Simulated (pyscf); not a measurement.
Single points on ωB97X-D3(BJ)/def2-SVP structures (PySCF, gas phase).

### Question
`[NH2][W]([F])([F])([F])([F])[F]` + `[H][H]` → `[F][WH]([F])([F])([F])[F]` + `[NH3]`
Surface: singlet. Broken: N–W, H–H. Formed: H–W, H–N. Give ΔE‡ and ΔE from ωB97M-D3(BJ)/def2-TZVP, relative to the separated reactants.

### Answer
ΔE‡ = 38.1 kcal/mol, ΔE = +23.7 kcal/mol. Zero-point energy shifts the barrier by +4.4 kcal/mol. It is a four-centre exchange, with an imaginary mode of 1208i cm⁻¹. On the product side the descent ends in an adduct with a N–W contact, 29.9 kcal/mol under the separated species and 42.4 kcal/mol under the saddle at ωB97X-D3(BJ)/def2-TZVP. What is counted as broken (N–W) persists as a longer contact in the product adduct; parting that adduct is a step of its own. At the saddle there is also a short H–W contact that neither side keeps. This is the saddle that the search found; another between the same sides may lie lower. Elements past Kr carry the def2 core potentials, without spin-orbit coupling.
